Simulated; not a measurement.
We consider zinc-blende AlP, described by r²SCAN50 (PAW).

Run with plane-wave cutoff 520 eV, 8×8×8 k mesh, Fermi–Dirac smearing 0.01 eV, scalar-relativistic PAW data made under PBE.

Cell (relaxed at this level):

```xyz
2
Lattice="0.0000 2.7225 2.7225 2.7225 0.0000 2.7225 2.7225 2.7225 0.0000" Properties=species:S:1:pos:R:3 pbc="T T T"
Al     0.0000     0.0000     0.0000
P      1.3612     1.3612     1.3612
```

### Question
Predict the pressure derivative B′ of the bulk modulus, bulk modulus, width of the whole s-p valence band and smallest direct gap on the k points sampled.

### Answer

pressure derivative B′ of the bulk modulus: 3.9
bulk modulus: 99.7 GPa
width of the whole s-p valence band: 14.30 eV
smallest direct gap on the k points sampled: 6.73 eV

The computed numbers hold no vibrational or temperature effects.

Cost on a shared machine: roughly 12 core-minutes.
